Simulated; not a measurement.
Input file for the program: U-CCSD(T)/6-31G on CN, 2S+1 = 2, a point of a bond scan (R = 0.930 Å).

Input:
```yaml
crystal:
  periodic: [false, false, false]
  atoms:
    - {symbol: C, position_ang: [-0.00000000, -0.00000000, -0.62580404]}
    - {symbol: N, position_ang: [0.00000000, 0.00000000, 0.30396196]}
basis:
  gaussian:
    orbitals: 6-31G
magnetization: {spin_polarized: true, initial_magnetization: 1}
correlation: {method: ccsd_t, electrons: outside_noble_gas}
scf: {omitted_lower_state_checks: [cluster_reference]}
```

It printed:

```
WARN dft: RAYON_NUM_THREADS=1 ignored (pool sized by the plan → 1); use --threads N
Functional definition: HF
these checks for a lower state are left out or cut short: cluster_reference
integrals: 0.00 GiB planned
259 factors; integrals over basis functions are off by at most 1.4e-4 eV
mean field: 0.04 GiB planned
mean field evaluation 1: about -2499.7216 eV, gradient 1.9e1 eV
mean field evaluation 2: about -2499.7424 eV, gradient 1.9e1 eV
mean field evaluation 4: about -2501.4231 eV, gradient 3.6e0 eV
mean field evaluation 8: about -2502.0177 eV, gradient 4.3e-1 eV
mean field evaluation 16: about -2502.0205 eV, gradient 3.0e-6 eV
a density is far from that of the atoms, so the factors are made again for it
278 factors; integrals over basis functions are off by at most 2.7e-5 eV
mean field: 0.04 GiB planned
mean field evaluation 32: about -2502.0179 eV, gradient 4.3e-1 eV
mean field -2502.02067798 eV, -91.9475639853 hartree, gradient 1.4e-6 eV, S^2 0.799471; 1 other end points of the search recorded, 0 dependent functions left out
2 core orbitals not correlated
reference -2502.02067798 eV, -91.9475639853 hartree; 5, 4 occupied and 11, 12 virtual orbitals, 278 factors
second order -3.93116930 eV of doubles, -0.00000000 eV of singles
coupled cluster: 0.05 GiB planned
cycle   1  -4.01070176 eV  change   -8.0e-2 eV  update   5.7e-2
cycle   2  -4.19097648 eV  change   -1.8e-1 eV  update   2.9e-2
cycle   3  -4.26393904 eV  change   -7.3e-2 eV  update   2.1e-2
cycle   4  -4.28854084 eV  change   -2.5e-2 eV  update   1.3e-2
cycle   5  -4.29688120 eV  change   -8.3e-3 eV  update   8.5e-3
cycle   6  -4.30313442 eV  change   -6.3e-3 eV  update   5.5e-3
cycle   7  -4.30674029 eV  change   -3.6e-3 eV  update   2.4e-3
cycle   8  -4.30660923 eV  change    1.3e-4 eV  update   6.3e-4
cycle   9  -4.30651760 eV  change    9.2e-5 eV  update   1.7e-4
cycle  10  -4.30647229 eV  change    4.5e-5 eV  update   5.0e-5
cycle  11  -4.30645057 eV  change    2.2e-5 eV  update   1.3e-5
cycle  12  -4.30644711 eV  change    3.5e-6 eV  update   2.8e-6
perturbative correction -0.09052475 eV, -0.0033267232 hartree
Total energy: -2506.41764984 eV, -92.1091497207 hartree
Checks for a lower state left out: cluster_reference
```

Self-consistency was reached.

Cost: very roughly 0.26 core-seconds.
